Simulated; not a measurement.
We consider antifluorite Na₂Se, described by PBE (plane waves, PAW).

Settings: plane-wave cutoff 520 eV, 8×8×8 k mesh, Fermi–Dirac smearing 0.01 eV, scalar-relativistic PAW data made under PBE.

Cell (measured lattice):

```
CELL_PARAMETERS angstrom
      0.00000     3.41160     3.41160
      3.41160     0.00000     3.41160
      3.41160     3.41160     0.00000
ATOMIC_POSITIONS crystal
  Na 0.25000 0.25000 0.25000
  Na 0.75000 0.75000 0.75000
  Se 0.00000 0.00000 0.00000
```

Q: Predict the band gap.

A: 
- band gap: 2.04 eV (direct)

Note: cell and atoms aren't relaxed at this level (pressure 0.3 GPa).

Spin–orbit coupling is not included.

Cost on a shared machine: about 10 core-seconds (a rough figure).
